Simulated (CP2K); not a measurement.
# C2H4O (SMILES C1CO1): HF/STO-3G

Aim: the vertical ionisation energy of C2H4O at HF/STO-3G, from 2 runs. 

Program for the calculation: CP2K 2026.2.

**1. The molecule**

The species is C2H4O (7 atoms), meant as a singlet with charge 0. SMILES: `C1CO1`. Geometry: relaxed at PBE0-D4/def2-TZVP.

Bond lengths: C1–C2 1.458 Å, C1–O3 1.416 Å, C2–O3 1.416 Å, C1–H4 1.087 Å, C1–H5 1.087 Å, C2–H6 1.087 Å, C2–H7 1.087 Å. Some angles: C1–C2–O3 59.0°, C2–C1–O3 59.0°, C1–O3–C2 62.0°, C1–C2–H6 119.5°, C1–C2–H7 119.5°, O3–C2–H6 115.3°, O3–C2–H7 115.3°, C2–C1–H4 119.5°, C2–C1–H5 119.5°, O3–C1–H4 115.3°.

**2. The energy at HF/STO-3G**

File mol.inp:

```
&GLOBAL
  PROJECT_NAME mol
  RUN_TYPE ENERGY
  PRINT_LEVEL MEDIUM
&END GLOBAL

&FORCE_EVAL
  METHOD QS
  &DFT
    BASIS_SET_FILE_NAME ./sto_3g.basis
    POTENTIAL_FILE_NAME POTENTIAL
    ! Quickstep
    &QS
      METHOD GAPW
      EPS_DEFAULT 1.0E-10
    &END QS
    ! real-space grids
    &MGRID
      CUTOFF 280
      REL_CUTOFF 50
      NGRIDS 4
    &END MGRID
    &POISSON
      PERIODIC NONE
      POISSON_SOLVER WAVELET
    &END POISSON
    &SCF
      SCF_GUESS ATOMIC
      EPS_SCF 1.0E-07
      MAX_SCF 150
      ADDED_MOS 5
      &DIAGONALIZATION
        ALGORITHM STANDARD
      &END DIAGONALIZATION
      &MIXING
        METHOD DIRECT_P_MIXING
        ALPHA 0.4
      &END MIXING
    &END SCF
    &XC
      &XC_FUNCTIONAL NONE
      &END XC_FUNCTIONAL
      &HF
        FRACTION 1
        &SCREENING
          EPS_SCHWARZ 1.0E-10
        &END SCREENING
        &MEMORY
          MAX_MEMORY 1050
        &END MEMORY
      &END HF
    &END XC
    ! extra output
    &PRINT
      &MOMENTS
        PERIODIC F
        REFERENCE COM
        MAX_MOMENT 1
      &END MOMENTS
      &MO ON
        ENERGIES T
        OCCUPATION_NUMBERS T
        NDIGITS 6
        &EACH
          QS_SCF 0
        &END EACH
        ADD_LAST NUMERIC
      &END MO
      &LOWDIN ON
      &END LOWDIN
      &HIRSHFELD OFF
      &END HIRSHFELD
      &MO_MOLDEN ON
        NDIGITS 8
      &END MO_MOLDEN
    &END PRINT
  &END DFT
  ! atoms, cell and kinds
  &SUBSYS
    &CELL
      ABC 12.9 12.9 12.9
      PERIODIC NONE
    &END CELL
    &COORD
      C      5.756600     5.978350     6.134500
      C      7.011100     6.415450     6.735200
      O      6.021200     7.351850     6.351900
      H      5.741900     5.666550     5.093300
      H      4.982700     5.548150     6.765100
      H      7.158100     6.306050     7.806700
      H      7.917300     6.424450     6.134900
    &END COORD
    &KIND C
      BASIS_SET STO-3G
      POTENTIAL ALL
      LEBEDEV_GRID 194
      RADIAL_GRID 100
    &END KIND
    &KIND O
      BASIS_SET STO-3G
      POTENTIAL ALL
      LEBEDEV_GRID 194
      RADIAL_GRID 100
    &END KIND
    &KIND H
      BASIS_SET STO-3G
      POTENTIAL ALL
      LEBEDEV_GRID 194
      RADIAL_GRID 100
    &END KIND
  &END SUBSYS
&END FORCE_EVAL
```

Run with:

```
$ OMP_NUM_THREADS=1 cp2k.psmp -i mol.inp > mol.out 2>&1
```

Output:

```text
CP2K| version string:                                       CP2K version 2026.2
[...]
 GLOBAL| Method name                                                        CP2K
[...]
 GLOBAL| Run type                                                         ENERGY
[...]
 DFT| Spin restricted Kohn-Sham (RKS) calculation                            RKS
 DFT| Multiplicity                                                             1
[...]
 DFT| Charge                                                                   0
[...]
 QS| Method:                                                                GAPW
[...]
 QS| Density cutoff [a.u.]:                                                140.0
[...]
 QS| Relative density cutoff [a.u.]:                                        25.0
[...]
                             - Atoms:                                          7
[...]
                             - Spherical basis functions:                     19
[...]
 Number of electrons:                                                         24
[...]
     1 P_Mix/Diag. 0.40E+00    1.9     1.17509122      -150.6368233659 -1.51E+02
[...]
    15 DIIS/Diag.  0.62E-07    1.2     0.00000006      -150.9273618333 -5.68E-13
  *** SCF run converged in    15 steps ***
[...]
  Overlap energy of the core charge distribution:               0.00000411055189
  Self energy of the core charge distribution:               -136.77750930144853
  Core Hamiltonian energy:                                    -17.44246957698292
  Hartree energy:                                              46.51158576765712
  Exchange-correlation energy:                                  0.00000000000000
  Hartree-Fock Exchange energy:                               -20.12044960875110
[...]
                     Mulliken Population Analysis
 #  Atom  Element  Kind  Atomic population                           Net charge
       1     C        1          6.043035                             -0.043035
       2     C        1          6.043005                             -0.043005
       3     O        2          8.216156                             -0.216156
       4     H        3          0.924441                              0.075559
       5     H        3          0.924450                              0.075550
       6     H        3          0.924456                              0.075544
       7     H        3          0.924456                              0.075544
 # Total charge                             24.000000                 -0.000000
[...]
  Dipole moment [Debye]
    X=  0.4296319E+00 Y= -0.1368194E+01 Z=  0.9830027E-01  Total=      1.4374291
 ENERGY| Total FORCE_EVAL ( QS ) energy [hartree]           -150.927361833287875
[...]
```

It took 21 s on 1 thread of Arm Neoverse V1, shared host; peak memory 0.84 GiB.

**3. The doublet cation**

File calc.inp:

```
&GLOBAL
    PROJECT calc
    RUN_TYPE ENERGY
    PRINT_LEVEL MEDIUM
&END GLOBAL

&FORCE_EVAL
    METHOD Quickstep
    &DFT
        BASIS_SET_FILE_NAME ./sto_3g.basis
        POTENTIAL_FILE_NAME POTENTIAL
        CHARGE 1
        MULTIPLICITY 2
        SPIN_POLARIZED T
        ! Quickstep
        &QS
            METHOD GAPW
            EPS_DEFAULT 1.0E-10
        &END QS
        ! plane-wave cutoff in Ry
        &MGRID
            CUTOFF 280
            REL_CUTOFF 50
            NGRIDS 4
        &END MGRID
        &POISSON
            PERIODIC NONE
            POISSON_SOLVER WAVELET
        &END POISSON
        &SCF
            SCF_GUESS ATOMIC
            EPS_SCF 1.0E-06
            MAX_SCF 30
            &OT ON
                MINIMIZER DIIS
                PRECONDITIONER FULL_ALL
            &END OT
            &OUTER_SCF
                EPS_SCF 1.0E-06
                MAX_SCF 5
            &END OUTER_SCF
        &END SCF
        ! functional
        &XC
            &XC_FUNCTIONAL NONE
            &END XC_FUNCTIONAL
            &HF
                FRACTION 1
                &SCREENING
                    EPS_SCHWARZ 1.0E-10
                    SCREEN_ON_INITIAL_P F
                &END SCREENING
                &INTERACTION_POTENTIAL
                    POTENTIAL_TYPE COULOMB
                &END INTERACTION_POTENTIAL
                &MEMORY
                    MAX_MEMORY 1050
                &END MEMORY
            &END HF
        &END XC
        ! extra output
        &PRINT
            &MOMENTS
                PERIODIC F
                REFERENCE COM
                MAX_MOMENT 1
            &END MOMENTS
            &MO_CUBES
                NLUMO 1
                NHOMO -1
                WRITE_CUBE F
            &END MO_CUBES
            &LOWDIN ON
            &END LOWDIN
            &HIRSHFELD OFF
            &END HIRSHFELD
        &END PRINT
    &END DFT
    &SUBSYS
        ! vacuum box
        &CELL
            ABC [angstrom] 12.9 12.9 12.9
            PERIODIC NONE
        &END CELL
        &COORD
            C      5.756600     5.978350     6.134500
            C      7.011100     6.415450     6.735200
            O      6.021200     7.351850     6.351900
            H      5.741900     5.666550     5.093300
            H      4.982700     5.548150     6.765100
            H      7.158100     6.306050     7.806700
            H      7.917300     6.424450     6.134900
        &END COORD
        &KIND C
            BASIS_SET STO-3G
            POTENTIAL ALL
            LEBEDEV_GRID 194
            RADIAL_GRID 100
        &END KIND
        &KIND O
            BASIS_SET STO-3G
            POTENTIAL ALL
            LEBEDEV_GRID 194
            RADIAL_GRID 100
        &END KIND
        &KIND H
            BASIS_SET STO-3G
            POTENTIAL ALL
            LEBEDEV_GRID 194
            RADIAL_GRID 100
        &END KIND
    &END SUBSYS
&END FORCE_EVAL
```

Run with:

```
$ OMP_NUM_THREADS=1 cp2k.psmp -i calc.inp > calc.out 2>&1
```

Output:

```text
CP2K| version string:                                       CP2K version 2026.2
[...]
 GLOBAL| Method name                                                        CP2K
[...]
 GLOBAL| Run type                                                         ENERGY
[...]
 DFT| Spin unrestricted (spin-polarized) Kohn-Sham calculation               UKS
 DFT| Multiplicity                                                             2
[...]
 DFT| Charge                                                                   1
[...]
 QS| Method:                                                                GAPW
[...]
 QS| Density cutoff [a.u.]:                                                140.0
[...]
 QS| Relative density cutoff [a.u.]:                                        25.0
[...]
                             - Atoms:                                          7
[...]
                             - Spherical basis functions:                     19
[...]
 Number of electrons:                                                         12
[...]
     1 OT DIIS     0.15E+00    2.1     0.22021336      -145.5790459148 -1.46E+02
[...]
     6 OT DIIS     0.15E+00    1.7     0.00000098      -150.6681919945 -1.65E-09
  *** SCF run converged in     6 steps ***
[...]
  Overlap energy of the core charge distribution:               0.00000411055189
  Self energy of the core charge distribution:               -136.77750930144853
  Core Hamiltonian energy:                                    -18.71137356514141
  Hartree energy:                                              47.77971558940738
  Exchange-correlation energy:                                  0.00000000000000
  Hartree-Fock Exchange energy:                               -19.63117118334872
[...]
                     Mulliken Population Analysis
 #  Atom  Element  Kind  Atomic population (alpha,beta) Net charge  Spin moment
       1     C        1         2.941508     3.050060     0.008432    -0.108553
       2     C        1         2.941498     3.050069     0.008433    -0.108572
       3     O        2         4.462853     3.378949     0.158198     1.083903
       4     H        3         0.413530     0.380238     0.206233     0.033292
       5     H        3         0.413532     0.380233     0.206234     0.033299
       6     H        3         0.413539     0.380223     0.206238     0.033316
       7     H        3         0.413541     0.380227     0.206231     0.033314
 # Total charge and spin       12.000000    11.000000     1.000000     1.000000
[...]
  Dipole moment [Debye]
    X=  0.3798328E+00 Y= -0.1209549E+01 Z=  0.8706898E-01  Total=      1.2707721
[...]
 HOMO - LUMO gap [eV] :   16.518563
 ENERGY| Total FORCE_EVAL ( QS ) energy [hartree]           -150.668191994503417
[...]
```

It took 63 s on 1 thread of Arm Neoverse V1, shared host; peak memory 0.91 GiB.

**4. Outcome**

At HF/STO-3G:

| quantity | value |
| --- | --- |
| singlet C2H4O: total energy | -150.92736 Eh |
| singlet C2H4O: dipole moment | 1.44 D |
| singlet C2H4O: HOMO energy | -9.94 eV |
| singlet C2H4O: LUMO energy | 12.57 eV |
| singlet C2H4O: HOMO–LUMO gap | 22.51 eV |
| doublet cation: total energy | -150.66819 Eh |
| doublet cation: HOMO energy (highest over α and β) | -20.59 eV |
| doublet cation: LUMO energy (lowest over α and β) | -4.07 eV |
| doublet cation: ⟨S²⟩ | 0.761 |
| vertical ionisation energy (to the doublet cation) | 7.052 eV |

In words: The vertical ionisation energy comes to 7.05 eV (680 kJ/mol). The negative HOMO energy of the first species, 9.94 eV, lies 2.89 eV above that difference. In a minimal basis such a difference can be off by several eV, whatever the method.
